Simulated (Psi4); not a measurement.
**C2H8N2 (1,1-dimethylhydrazine): TPSS/6-31G(d) (spherical functions)**

What is the vertical ionisation energy of C2H8N2 (1,1-dimethylhydrazine) at TPSS/6-31G* (spherical functions)? 

The calculation is run with Psi4 1.11.

**1. Starting point**

The species is C2H8N2 (12 atoms), meant as a singlet with charge 0. As SMILES, `CN(C)N`. The shape is that of a PBE0-D4/def2-TZVP optimisation. This is one conformer, not always the lowest.

Bond lengths: C1–N2 1.444 Å, N2–C3 1.443 Å, N2–N4 1.411 Å, C1–H5 1.092 Å, C1–H6 1.107 Å, C1–H7 1.092 Å, C3–H8 1.092 Å, C3–H9 1.089 Å, C3–H10 1.105 Å, N4–H11 1.024 Å, N4–H12 1.013 Å. Some angles: C1–N2–C3 111.9°, C1–N2–N4 112.6°, C3–N2–N4 109.0°, N2–C1–H5 110.0°, N2–C1–H6 112.3°, N2–C1–H7 109.8°, N2–C3–H8 109.5°, N2–C3–H9 109.1°, N2–C3–H10 112.6°, N2–N4–H11 110.5°.

**2. Energy and gradient at TPSS/6-31G(d) (spherical functions)**

Contents of c2h8n2.dat:

```
memory 2200 MB

molecule {
  0 1
  C
  N 1 1.444063
  C 2 1.442973 1 111.93614
  N 2 1.410959 3 108.96591 1 -125.23335
  H 1 1.09244 2 109.97234 4 -178.91909
  H 1 1.106744 5 108.16221 2 123.0209
  H 1 1.092186 5 108.1864 6 117.09033
  H 3 1.092129 2 109.45363 4 175.27773
  H 3 1.089232 8 109.15392 2 119.36156
  H 3 1.105435 9 108.36722 8 -117.47271
  H 4 1.023615 2 110.54231 3 82.81938
  H 4 1.012545 11 107.51196 2 -117.86671
  symmetry c1
  no_reorient
  no_com
}

set globals {
  basis 6-31G*
  puream true
  e_convergence 1e-09
  d_convergence 1e-08
  scf_type pk
  dft_radial_points 99
  dft_spherical_points 590
}

energy_value, wavefunction = gradient('tpss', return_wfn=True)
oeprop(wavefunction, 'QUADRUPOLE', 'MAYER_INDICES', 'WIBERG_LOWDIN_INDICES', title='TPSS')
print_variables()
```

Started as:

```console
psi4 -n 1 c2h8n2.dat c2h8n2.out
```

c2h8n2.out:

```text
[...]
  Running in c1 symmetry.
[...]
  Nuclear repulsion =  139.810474694237627
[...]
  Multiplicity = 1
[...]
  Nalpha       = 17
  Nbeta        = 17
[...]
    Number of basis functions: 72
[...]
   @RKS iter   1:  -190.10102548402352   -8.30429e-02   1.22487e-02 DIIS/ADIIS
[...]
   @RKS iter  12:  -190.50445267771423   -1.25056e-12   2.53092e-09 DIIS
[...]
  @RKS Final Energy:  -190.50445267771423
   => Energetics <=
    Nuclear Repulsion Energy =            139.8104746942376266
    One-Electron Energy =                -533.2617781993169501
    Two-Electron Energy =                 230.6994750014539477
    DFT Exchange-Correlation Energy =     -27.7526241740888686
    Empirical Dispersion Energy =           0.0000000000000000
    VV10 Nonlocal Energy =                  0.0000000000000000
    Total Energy =                       -190.5044526777142266
[...]
  -Total Gradient:
     Atom            X                  Y                   Z
    ------   -----------------  -----------------  -----------------
       1        0.000339384115     0.000371956650     0.008265515624
       2        0.013735933986    -0.004881917068    -0.000847293166
       3       -0.000805244979     0.007523297234    -0.003919476292
       4       -0.006457461791     0.000347454751    -0.015595961336
       5        0.003267304948     0.002105345173     0.001651904703
       6       -0.003650829130     0.001732566517     0.002618700223
       7        0.000117628539    -0.004004667239     0.001222970932
       8        0.003336739223     0.001751618895     0.001589180985
       9       -0.000184201707    -0.000551806574    -0.003777667026
      10       -0.003331633751     0.003136705077     0.000837025015
      11       -0.008243714987     0.001074196341     0.005673500165
      12        0.001875958715    -0.008613799295     0.002287160518
[...]
 Multipole Moments:
 ------------------------------------------------------------------------------------
     Multipole            Electronic (a.u.)      Nuclear  (a.u.)        Total (a.u.)
 ------------------------------------------------------------------------------------
 L = 1.  Multiply by 2.5417464519 to convert [e a0] to [Debye]
 Dipole X            :         -0.1880102            0.3776365            0.1896263
 Dipole Y            :          1.6147117           -1.5613910            0.0533208
 Dipole Z            :          1.4241940           -2.0129325           -0.5887385
 Magnitude           :                                                    0.6208174
 L = 2.  Multiply by 1.3450342976 to convert [e a0^2] to [Debye ang]
 Quadrupole XX       :        -65.5153119           46.0022119          -19.5130999
 Quadrupole XY       :        -33.5885016           34.7657527            1.1772511
[...]
```

Wall time 38 s (1 thread of Intel Xeon 6975P-C (Granite Rapids), shared host); peak memory 1.3 GiB.

**3. The doublet cation: a single-point energy at UTPSS/6-31G(d) (spherical functions)**

Contents of c2h8n2.json:

```json
{
 "schema_name": "qcschema_input",
 "schema_version": 1,
 "molecule": {
  "schema_name": "qcschema_molecule",
  "schema_version": 2,
  "symbols": ["C", "N", "C", "N", "H", "H", "H", "H", "H", "H", "H", "H"],
  "geometry": [-1.80049326, -1.51019353, -0.09023442, -0.10264992, 0.38722378, 0.89157279, 2.51135153, -0.3043215, 0.53896879, -0.51629207, 2.79044518, -0.18672384, -1.43418875, -3.32484084, 0.82337257, -1.59668629, -1.76732856, -2.15578067, -3.75327954, -0.97211291, 0.30588997, 2.88659445, -2.08890326, 1.50531804, 3.71096857, 1.16337209, 1.34121422, 3.01577613, -0.53917666, -1.4745344, -0.82053798, 2.63681045, -2.09081188, -2.10050618, 3.52902574, 0.59172994],
  "molecular_charge": 1,
  "molecular_multiplicity": 2,
  "fix_symmetry": "c1"
 },
 "driver": "energy",
 "model": {
  "method": "tpss",
  "basis": "6-31G*"
 },
 "keywords": {
  "reference": "uks",
  "puream": true,
  "e_convergence": 1e-09,
  "d_convergence": 1e-08,
  "scf_type": "pk",
  "dft_radial_points": 99,
  "dft_spherical_points": 590,
  "maxiter": 100,
  "scf_properties": ["LOWDIN_CHARGES", "DIPOLE", "WIBERG_LOWDIN_INDICES"]
 }
}
```

Started as:

```console
psi4 --qcschema c2h8n2.json -n 1 --memory 2200MB
```

stdout:

```text
[...]
  Running in c1 symmetry.
[...]
  Nuclear repulsion =  139.810453690144044
[...]
  Multiplicity = 2
[...]
  Nalpha       = 17
  Nbeta        = 16
[...]
    Number of basis functions: 72
[...]
   @UKS iter   1:  -189.94630598498719    7.16754e-02   1.01711e-02 DIIS/ADIIS
[...]
   @UKS iter  16:  -190.19953270472399   -6.25278e-13   2.39010e-09 DIIS
[...]
   @S^2 Observed:                7.528805735E-01
[...]
    Orbital Energies [Eh]
    ---------------------
    Alpha Occupied:
       1A    -14.477143     2A    -14.383300     3A    -10.250215
       4A    -10.236787     5A     -1.206336     6A     -1.007720
       7A     -0.903954     8A     -0.817030     9A     -0.726730
      10A     -0.710769    11A     -0.673049    12A     -0.633328
      13A     -0.589962    14A     -0.579715    15A     -0.559053
      16A     -0.505927    17A     -0.468553
    Alpha Virtual:
      18A     -0.150749    19A     -0.127774    20A     -0.085562
      21A     -0.077221    22A     -0.075912    23A     -0.065604
      24A     -0.055875    25A     -0.032092    26A     -0.026535
[...]
  @UKS Final Energy:  -190.19953270472399
   => Energetics <=
    Nuclear Repulsion Energy =            139.8104536901440440
    One-Electron Energy =                -524.4026007677578036
    Two-Electron Energy =                 221.7992399657754845
    DFT Exchange-Correlation Energy =     -27.4066255928857565
    Empirical Dispersion Energy =           0.0000000000000000
    VV10 Nonlocal Energy =                  0.0000000000000000
    Total Energy =                       -190.1995327047239925
  UHF NO Occupations:
  HONO-2 :   15  A 1.9997100
  HONO-1 :   16  A 1.9993574
[...]
 Multipole Moments:
 ------------------------------------------------------------------------------------
     Multipole            Electronic (a.u.)      Nuclear  (a.u.)        Total (a.u.)
 ------------------------------------------------------------------------------------
 L = 1.  Multiply by 2.5417464519 to convert [e a0] to [Debye]
 Dipole X            :         -0.4027320           -0.0294765           -0.4322085
 Dipole Y            :          1.8013344           -2.0905573           -0.2892229
 Dipole Z            :          0.9944911           -1.5037139           -0.5092228
 Magnitude           :                                                    0.7278475
[...]
```

The result, in JSON:

```text
{
 "driver": "energy",
 "model": {
  "method": "tpss",
  "basis": "6-31G*"
 },
 "success": true,
 "return_result": -190.199532704724,
 "properties": {
  "calcinfo_nbasis": 72,
  "calcinfo_nmo": 72,
  "calcinfo_nalpha": 17,
  "calcinfo_nbeta": 16,
  "calcinfo_natom": 12,
  "nuclear_repulsion_energy": 139.81045369014404,
  "return_energy": -190.199532704724,
  "scf_one_electron_energy": -524.4026007677578,
  "scf_two_electron_energy": 221.79923996577548,
  "scf_xc_energy": -27.406625592885757,
  "scf_dipole_moment": [-0.43220847739247176, -0.2892229110549853, -0.509222799477123],
  "scf_total_energy": -190.199532704724,
  "scf_iterations": 16
 }
}
```

Wall time 72 s (1 thread of Intel Xeon 6975P-C (Granite Rapids), shared host); peak memory 1.4 GiB.

**4. Summary of results**

Level: TPSS/6-31G* (spherical functions).

| quantity | value |
| --- | --- |
| singlet C2H8N2: total energy | -190.50445 Eh |
| singlet C2H8N2: dipole moment | 1.58 D |
| singlet C2H8N2: HOMO energy | -4.77 eV |
| singlet C2H8N2: LUMO energy | 1.75 eV |
| singlet C2H8N2: HOMO–LUMO gap | 6.52 eV |
| singlet C2H8N2: largest force on an atom | 0.868 eV/Å |
| doublet cation: total energy | -190.19953 Eh |
| doublet cation: HOMO energy (highest over α and β) | -12.42 eV |
| doublet cation: LUMO energy (lowest over α and β) | -11.74 eV |
| doublet cation: ⟨S²⟩ | 0.753 |
| vertical ionisation energy (to the doublet cation) | 8.297 eV |

**Reading.** Removing an electron at fixed nuclei costs 8.30 eV (801 kJ/mol). The largest force (singlet C2H8N2) is 0.87 eV/Å: the shape isn't a stationary point for this species at this level. The negative HOMO energy of the first species, 4.77 eV, lies 3.53 eV below that difference.
